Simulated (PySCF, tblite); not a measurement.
# C₄H₁₀S: protonation, part 2 of 2

tblite 0.8.0 and PySCF 2.14.0. Atoms count from 0.

### 11 Single point (C₄H₁₁S+): wB97X-D3(BJ)/def2-TZVP

Geometry: PBE0-D3(BJ)/def2-SVP.

What the job is given:

```
{"job": {"kind": "sp", "xc": "wB97X", "basis": "def2-TZVP", "d3": "d3bj", "grid": 2}, "charge": 1, "multiplicity": 1}
C      2.086942     0.043752     0.155227
C      0.730806    -0.597834    -0.087274
C     -0.476746     0.286975     0.189276
C     -1.822119    -0.356193    -0.058052
S     -0.266122     1.847332    -0.835954
H      2.885988    -0.697766     0.019914
H      2.172357     0.440235     1.178466
H      2.301865     0.866717    -0.546796
H      0.657135    -1.007000    -1.110122
H      0.600363    -1.464570     0.582613
H     -0.410531     0.716686     1.204211
H     -1.907702    -1.226624     0.610667
H     -2.664578     0.312381     0.171202
H     -1.918748    -0.725182    -1.090626
H     -1.523216     2.354390    -0.734920
H     -0.476428     1.319855    -2.072323
```

The log of the run:

```text
coarse grid: 12792 points
cycle   1  E = -557.1059570161  dE =  7.894e-01  |g| = 3.875e-01  |ddm| = 2.608e+00
cycle   2  E = -557.1458376577  dE = -3.988e-02  |g| = 2.285e-01  |ddm| = 6.440e-01
cycle   3  E = -557.1573179553  dE = -1.148e-02  |g| = 4.615e-02  |ddm| = 1.919e-01
cycle   4  E = -557.1578992914  dE = -5.813e-04  |g| = 1.837e-02  |ddm| = 6.957e-02
cycle   5  E = -557.1579819089  dE = -8.262e-05  |g| = 3.450e-03  |ddm| = 1.963e-02
cycle   6  E = -557.1579867917  dE = -4.883e-06  |g| = 1.244e-03  |ddm| = 6.511e-03
final grid: 115672 points
cycle   7  E = -557.1482507363  dE = -5.033e-05  |g| = 3.820e-03  |ddm| = 3.495e-02
cycle   8  E = -557.1482526843  dE = -1.948e-06  |g| = 2.766e-03  |ddm| = 4.890e-03
cycle   9  E = -557.1482543334  dE = -1.649e-06  |g| = 2.661e-04  |ddm| = 2.122e-03
cycle  10  E = -557.1482543590  dE = -2.562e-08  |g| = 1.632e-04  |ddm| = 5.711e-04
cycle  11  E = -557.1482543662  dE = -7.218e-09  |g| = 2.475e-05  |ddm| = 1.531e-04
converged SCF energy = -557.1482543662
```

Run time: 12 s. Hardware: 1 thread of Arm Neoverse V2, shared host; peak memory 0.79 GiB.

### 12 Protonation: wB97X-D3(BJ)/def2-TZVP

This step combines the energies above: geometries from PBE0-D3(BJ)/def2-SVP, zero-point and thermal terms from PBE0-D3(BJ)/def2-SVP.

What the job is given:

```
{"job": {"kind": "pa", "geom": {"xc": "PBE0", "basis": "def2-SVP", "d3": "d3bj", "grid": 1}, "hess": 1, "level": {"xc": "wB97X", "basis": "def2-TZVP", "d3": "d3bj"}}, "charge": 0, "multiplicity": 1}
C      2.047191     0.011061     0.159588
C      0.688855    -0.631105    -0.070815
C     -0.505902     0.296908     0.136413
C     -1.826345    -0.450590     0.069947
S     -0.423786     1.623851    -1.132069
H      2.857851    -0.718798     0.016038
H      2.129896     0.406718     1.184504
H      2.220602     0.849830    -0.531058
H      0.632877    -1.054899    -1.089460
H      0.560498    -1.483919     0.618315
H     -0.402848     0.782954     1.121594
H     -1.864090    -1.234109     0.845166
H     -2.681889     0.222511     0.230136
H     -1.952805    -0.928220    -0.913700
H     -1.489703     2.322563    -0.687028
```

Output (the driver's rows laid out field by field):

```text
protonation site by site, wB97X-D3(BJ)/def2-TZVP // PBE0-D3(BJ)/def2-SVP

row 1
  formula                 C4H11S
  charge                  1
  multiplicity            1
  smiles                  CC[C@H](C)[SH2+]
  kept                    yes
  pieces                  1
  point_group             C1
  atom                    4
  element                 S
  electronic              846.87
  enthalpy                826.04
  free_energy             794.84
  share_gas               1.0
```

It took 12 min on 1 thread of Arm Neoverse V2, shared host; peak memory 0.79 GiB.

Energy given off on adding a proton (kJ/mol, gas phase, 298 K for the thermal columns):

```csv
site,product,electronic,enthalpy,free energy
S4,CC[C@H](C)[SH2+],846.9,826.0,794.8
```

### 13 Single point (C₄H₁₀S): B3LYP-D3(BJ)/cc-pVDZ

Geometry: PBE0-D3(BJ)/def2-SVP.

The job, as its differences from that of step 12:

```diff
@@ -1,2 +1,2 @@
-{"job": {"kind": "pa", "geom": {"xc": "PBE0", "basis": "def2-SVP", "d3": "d3bj", "grid": 1}, "hess": 1, "level": {"xc": "wB97X", "basis": "def2-TZVP", "d3": "d3bj"}}, "charge": 0, "multiplicity": 1}
+{"job": {"kind": "sp", "xc": "B3LYP", "basis": "cc-pVDZ", "d3": "d3bj", "grid": 4, "scf": {"conv": 1e-06}}, "charge": 0, "multiplicity": 1}
 C      2.047191     0.011061     0.159588
```

The log of the run:

```text
final grid: 300208 points
cycle   1  E = -556.6400826308  dE =  2.417e-01  |g| = 3.900e-01  |ddm| = 6.749e+00
cycle   2  E = -556.6283530187  dE =  1.173e-02  |g| = 4.528e-01  |ddm| = 1.764e+00
cycle   3  E = -556.6852109956  dE = -5.686e-02  |g| = 4.016e-02  |ddm| = 8.672e-01
cycle   4  E = -556.6855446405  dE = -3.336e-04  |g| = 2.200e-02  |ddm| = 1.043e-01
cycle   5  E = -556.6856695727  dE = -1.249e-04  |g| = 5.274e-03  |ddm| = 4.115e-02
cycle   6  E = -556.6856762869  dE = -6.714e-06  |g| = 1.136e-03  |ddm| = 1.047e-02
cycle   7  E = -556.6856766029  dE = -3.160e-07  |g| = 2.981e-04  |ddm| = 2.399e-03
converged SCF energy = -556.6856766029
```

Run time: 12 s. Hardware: 1 thread of Arm Neoverse V2, shared host; peak memory 0.59 GiB.

### 14 Single point (C₄H₁₁S+): B3LYP-D3(BJ)/cc-pVDZ

Geometry: PBE0-D3(BJ)/def2-SVP.

What the job is given:

```
{"job": {"kind": "sp", "xc": "B3LYP", "basis": "cc-pVDZ", "d3": "d3bj", "grid": 4, "scf": {"conv": 1e-06}}, "charge": 1, "multiplicity": 1}
C      2.086942     0.043752     0.155227
C      0.730806    -0.597834    -0.087274
C     -0.476746     0.286975     0.189276
C     -1.822119    -0.356193    -0.058052
S     -0.266122     1.847332    -0.835954
H      2.885988    -0.697766     0.019914
H      2.172357     0.440235     1.178466
H      2.301865     0.866717    -0.546796
H      0.657135    -1.007000    -1.110122
H      0.600363    -1.464570     0.582613
H     -0.410531     0.716686     1.204211
H     -1.907702    -1.226624     0.610667
H     -2.664578     0.312381     0.171202
H     -1.918748    -0.725182    -1.090626
H     -1.523216     2.354390    -0.734920
H     -0.476428     1.319855    -2.072323
```

The log of the run:

```text
final grid: 315912 points
cycle   1  E = -556.9585609269  dE =  5.567e-01  |g| = 3.967e-01  |ddm| = 6.914e+00
cycle   2  E = -556.9510301801  dE =  7.531e-03  |g| = 4.410e-01  |ddm| = 1.775e+00
cycle   3  E = -557.0063168130  dE = -5.529e-02  |g| = 3.790e-02  |ddm| = 8.852e-01
cycle   4  E = -557.0066295892  dE = -3.128e-04  |g| = 1.970e-02  |ddm| = 9.087e-02
cycle   5  E = -557.0067237689  dE = -9.418e-05  |g| = 5.461e-03  |ddm| = 3.623e-02
cycle   6  E = -557.0067317467  dE = -7.978e-06  |g| = 1.084e-03  |ddm| = 1.080e-02
cycle   7  E = -557.0067320552  dE = -3.086e-07  |g| = 3.006e-04  |ddm| = 2.182e-03
converged SCF energy = -557.0067320552
```

Run time: 14 s. Hardware: 1 thread of Arm Neoverse V2, shared host; peak memory 0.6 GiB.

### 15 Protonation: B3LYP-D3(BJ)/cc-pVDZ

This step combines the energies above: geometries from PBE0-D3(BJ)/def2-SVP, zero-point and thermal terms from PBE0-D3(BJ)/def2-SVP.

What the job is given:

```
{"job": {"kind": "pa", "geom": {"xc": "PBE0", "basis": "def2-SVP", "d3": "d3bj", "grid": 1}, "hess": 1, "level": {"xc": "B3LYP", "basis": "cc-pVDZ", "d3": "d3bj", "grid": 4, "scf": {"conv": 1e-06}}}, "charge": 0, "multiplicity": 1}
C      2.047191     0.011061     0.159588
C      0.688855    -0.631105    -0.070815
C     -0.505902     0.296908     0.136413
C     -1.826345    -0.450590     0.069947
S     -0.423786     1.623851    -1.132069
H      2.857851    -0.718798     0.016038
H      2.129896     0.406718     1.184504
H      2.220602     0.849830    -0.531058
H      0.632877    -1.054899    -1.089460
H      0.560498    -1.483919     0.618315
H     -0.402848     0.782954     1.121594
H     -1.864090    -1.234109     0.845166
H     -2.681889     0.222511     0.230136
H     -1.952805    -0.928220    -0.913700
H     -1.489703     2.322563    -0.687028
```

Output (the driver's rows laid out field by field):

```text
protonation site by site, B3LYP-D3(BJ)/cc-pVDZ // PBE0-D3(BJ)/def2-SVP

row 1
  formula                 C4H11S
  charge                  1
  multiplicity            1
  smiles                  CC[C@H](C)[SH2+]
  kept                    yes
  pieces                  1
  point_group             C1
  atom                    4
  element                 S
  electronic              842.93
  enthalpy                822.1
  free_energy             790.9
  share_gas               1.0
```

Run time: 27 s. Hardware: 1 thread of Arm Neoverse V2, shared host; peak memory 0.6 GiB.

Energy given off on adding a proton (kJ/mol, gas phase, 298 K for the thermal columns):

```csv
site,product,electronic,enthalpy,free energy
S4,CC[C@H](C)[SH2+],842.9,822.1,790.9
```

### 16 What came out

The summary covers parts 1 to 2.

| quantity | value |
| --- | --- |
| strongest single infrared mode (GFN2-xTB) | 2439 cm⁻¹, 136 km/mol |
| zero-point energy (GFN2-xTB) | 80.9 kcal/mol |
| point group | C1 |
| rotational constants (main isotopes) | 4.52, 3.12, 2.01 GHz |
| proton affinity (−ΔH), S4 (wB97X-D3(BJ)/def2-TZVP) | 826.0 kJ/mol |
| proton affinity (−ΔH), S4 (B3LYP-D3(BJ)/cc-pVDZ) | 822.1 kJ/mol |

No mode is imaginary among the 39: a minimum at this level. The strongest single mode, at 2439 cm⁻¹, moves mainly H14. Unscaled tight-binding wavenumbers are off by several per cent, some by more. Its intensities can rank the bands wrongly. Relaxing lowered the energy by 0.043 eV in 3 steps; the close pair that moved most is S4–H14, from 1.331 to 1.350 Å (PBE0/def2-SVP). The proton affinity (−ΔH) at S4 is 826.0 kJ/mol at wB97X-D3(BJ)/def2-TZVP; zero-point and thermal terms move it by -20.9 kJ/mol from the electronic value.
